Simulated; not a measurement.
C2H4ClNO can be A, `N/C(Cl)=C\O`, or B, `NC(=O)CCl`.

Calculated with an electronic-structure code (gas phase, PBE0-D4/def2-TZVP geometries, no zero-point term in ΔE). CCSD(T)/CBS is the MP2 limit (def2-TZVPP, def2-QZVPP) plus CCSD(T) − MP2 in def2-TZVPP, frozen cores. Functionals use def2-TZVPP. B3LYP here is the variant with VWN-RPA as its local correlation; programs differ in this. One conformer a species, not always the lowest.

(1) Which isomer does CCSD(T)/CBS put lower? Give the gap. (An estimate is asked.)

(2) Give E(B) − E(A) in kJ/mol with CCSD/def2-TZVPP, B3LYP-D4, LDA (SPW92), ωB97M-V, r2SCAN-D4, B3LYP, CCSD(T)/def2-SVP. (Estimate.)

(3) Does the order hold for the free energy at 298.15 K (harmonic terms from PBE0-D4)? (Estimate.)

Largest T1 diagnostic: 0.014.

Results:

(1) The program gave: B, by 107.4 kJ/mol.

(2) Computed: CCSD/def2-TZVPP -111.1, B3LYP-D4 -113.2, LDA (SPW92) -100.2, ωB97M-V -112.2, r2SCAN-D4 -116.3, B3LYP -113.6, CCSD(T)/def2-SVP -113.0. None reverses the order clearly.

(3) Computed: Yes: G(B) − G(A) = -110.2 kJ/mol, for one conformer each.

From BLYP to BHLYP (50 % exact exchange), in def2-TZVPP and without D4, E(B) − E(A) moves by −5.6 kJ/mol. In def2-TZVPP, CCSD(T) changes the Hartree–Fock value by +20.8 kJ/mol (the triples alone add +1.7 kJ/mol) and MP2 changes it by +17.8 kJ/mol.

Wall times of runs on species here (9 atoms): PBE0-D4/def2-TZVPP single point (2 runs), 4.3 to 4.4 s each; B3LYP-D4/def2-TZVPP single point (2 runs), 7 to 7.5 s each; MP2/def2-QZVPP single point (2 runs), 28 to 30 s each; PBE0-D4/def2-TZVP vibrational analysis (2 runs), 3.1 to 3.4 min each. They ran on 2 threads of Arm Neoverse V1. The hosts were shared with other jobs. The program was a development build.
